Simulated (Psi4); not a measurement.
# CH5B (BH2Me) at BP86/def2-TZVPD (sweep point 5)

What is the vertical electron affinity of CH5B (BH2Me) at BP86/def2-TZVPD (sweep point 5)? 

The results are computed with Psi4 1.11.

4 further runs of the same task are left out: 4 set aside as unsound or not needed.

### Step 1. The structure to begin with

CH5B has 7 atoms, charge 0, and is taken as a singlet. As SMILES, `[H]B([H])C`. Geometry: relaxed at GFN2-xTB.

Bond lengths: B1–C4 1.565 Å, B1–H2 1.170 Å, B1–H3 1.170 Å, C4–H5 1.093 Å, C4–H6 1.087 Å, C4–H7 1.088 Å. Angles: B1–C4–H5 107.0°, B1–C4–H6 114.5°, B1–C4–H7 113.9°, H2–B1–C4 120.0°, H3–B1–C4 120.6°, H5–C4–H6 106.4°, H5–C4–H7 105.8°, H6–C4–H7 108.6°, H2–B1–H3 119.4°.

### Step 2. The energy at BP86/def2-TZVPD (sweep point 5)

Contents of calc.in:

```
memory 1600 mb

molecule system {
  B      0.444840     0.781100     0.006260
  H      1.614940     0.782320     0.008990
  H     -0.129680     1.798100    -0.061390
  C     -0.337160    -0.573970     0.039720
  H     -0.405600    -0.929380    -0.991140
  H     -1.358290    -0.496260     0.405500
  H      0.170950    -1.361910     0.592050
  symmetry c1
}

set puream true
set scf_type pk
set dft_radial_points 99
set dft_spherical_points 590
set d_convergence 1e-06
set e_convergence 1e-06

energy("bp86/def2-TZVPD")
```

The run is started by

```sh
$ psi4 -i calc.in -o calc.out -n 1
```

calc.out:

```text
[...]
  Running in c1 symmetry.
[...]
  Nuclear repulsion =   31.931012594416508
[...]
  Multiplicity = 1
[...]
  Nalpha       = 8
  Nbeta        = 8
[...]
    Number of basis functions: 119
[...]
   @RKS iter   1:   -65.54535002095481   -2.27292e-01   7.47665e-03 DIIS/ADIIS
[...]
   @RKS iter   8:   -65.95344456464102   -2.35212e-08   2.63623e-07 DIIS
[...]
    Orbital Energies [Eh]
    ---------------------
    Doubly Occupied:
       1A     -9.874629     2A     -6.515956     3A     -0.640313
       4A     -0.438830     5A     -0.374241     6A     -0.365389
       7A     -0.297443     8A     -0.286339
[...]
  @RKS Final Energy:   -65.95344456464102
   => Energetics <=
    Nuclear Repulsion Energy =             31.9310125944165080
    One-Electron Energy =                -150.0288549963451032
    Two-Electron Energy =                  63.4864830574935439
    DFT Exchange-Correlation Energy =     -11.3420852202059592
    Empirical Dispersion Energy =           0.0000000000000000
    VV10 Nonlocal Energy =                  0.0000000000000000
    Total Energy =                        -65.9534445646410177
[...]
 Multipole Moments:
 ------------------------------------------------------------------------------------
     Multipole            Electronic (a.u.)      Nuclear  (a.u.)        Total (a.u.)
 ------------------------------------------------------------------------------------
 L = 1.  Multiply by 2.5417464519 to convert [e a0] to [Debye]
 Dipole X            :          0.5037696           -0.6240675           -0.1202979
 Dipole Y            :          0.9135244           -1.1391485           -0.2256241
 Dipole Z            :          0.0884193           -0.1155367           -0.0271173
 Magnitude           :                                                    0.2571248
[...]
```

Run time: 25 s. Hardware: 1 thread of Intel Xeon Platinum 8259CL at 2.50GHz (Skylake/Cascade Lake), shared host; peak memory 0.73 GiB.

### Step 3. The doublet anion at the same level

Contents of job.in:

```
memory 1600 mb

molecule mol {
  -1 2
  B      0.444840     0.781100     0.006260
  H      1.614940     0.782320     0.008990
  H     -0.129680     1.798100    -0.061390
  C     -0.337160    -0.573970     0.039720
  H     -0.405600    -0.929380    -0.991140
  H     -1.358290    -0.496260     0.405500
  H      0.170950    -1.361910     0.592050
  symmetry c1
}

set globals {
  basis def2-TZVPD
  reference uks
  puream true
  scf_type pk
  dft_radial_points 99
  dft_spherical_points 590
  d_convergence 1e-06
  e_convergence 1e-06
  maxiter 150
}

e_tot, wfn = energy('bp86', return_wfn=True)
print_variables()
```

The run is started by

```sh
$ psi4 -n 1 job.in job.out
```

job.out:

```text
[...]
  Running in c1 symmetry.
[...]
  Nuclear repulsion =   31.931012594416508
[...]
  Multiplicity = 2
[...]
  Nalpha       = 9
  Nbeta        = 8
[...]
    Number of basis functions: 119
[...]
   @UKS iter   1:   -65.25956708697466    5.84912e-02   8.92666e-03 ADIIS/DIIS
[...]
   @UKS iter  12:   -65.93651622388074   -2.23584e-07   4.26491e-07 DIIS
[...]
   @S^2 Observed:                7.527033643E-01
[...]
    Orbital Energies [Eh]
    ---------------------
    Alpha Occupied:
       1A     -9.669647     2A     -6.240126     3A     -0.430545
       4A     -0.206366     5A     -0.168039     6A     -0.159731
       7A     -0.070099     8A     -0.054718     9A      0.114367
    Alpha Virtual:
      10A      0.129269    11A      0.153747    12A      0.205069
      13A      0.207749    14A      0.224350    15A      0.230381
      16A      0.234209    17A      0.240974    18A      0.269145
      19A      0.279309    20A      0.293930    21A      0.296475
      22A      0.307700    23A      0.329658    24A      0.331385
      25A      0.348693    26A      0.388721    27A      0.393760
[...]
  @UKS Final Energy:   -65.93651622388074
   => Energetics <=
    Nuclear Repulsion Energy =             31.9310125944165080
    One-Electron Energy =                -153.5992147201568230
    Two-Electron Energy =                  67.2682953486570767
    DFT Exchange-Correlation Energy =     -11.5366094467975060
    Empirical Dispersion Energy =           0.0000000000000000
    VV10 Nonlocal Energy =                  0.0000000000000000
    Total Energy =                        -65.9365162238807443
[...]
 Multipole Moments:
 ------------------------------------------------------------------------------------
     Multipole            Electronic (a.u.)      Nuclear  (a.u.)        Total (a.u.)
 ------------------------------------------------------------------------------------
 L = 1.  Multiply by 2.5417464519 to convert [e a0] to [Debye]
 Dipole X            :         -0.1561006           -0.6240675           -0.7801680
 Dipole Y            :         -0.2883986           -1.1391485           -1.4275471
 Dipole Z            :         -0.5224488           -0.1155367           -0.6379855
 Magnitude           :                                                    1.7474491
[...]
```

Run time: 47 s. Hardware: 1 thread of Intel Xeon Platinum 8259CL at 2.50GHz (Skylake/Cascade Lake), shared host; peak memory 0.73 GiB.

### Step 4. Results

Level: BP86/def2-TZVPD (sweep point 5).

| quantity | value |
| --- | --- |
| singlet CH5B: total energy | -65.95344 Eh |
| singlet CH5B: dipole moment | 0.65 D |
| singlet CH5B: HOMO energy | -7.79 eV |
| singlet CH5B: LUMO energy | -2.36 eV |
| singlet CH5B: HOMO–LUMO gap | 5.43 eV |
| doublet anion: total energy | -65.93652 Eh |
| doublet anion: HOMO energy (highest over α and β) | 3.11 eV |
| doublet anion: LUMO energy (lowest over α and β) | 3.52 eV |
| doublet anion: ⟨S²⟩ | 0.753 |
| vertical electron affinity (to the doublet anion) | -0.461 eV |

The anion lies 0.46 eV (44.4 kJ/mol) above the neutral: the electron isn't bound at this level, and such a value depends on the basis. The HOMO (doublet anion) lies at positive energy, 3.11 eV, as semi-local functionals often give for anions; only total energies tell whether the electron is bound.
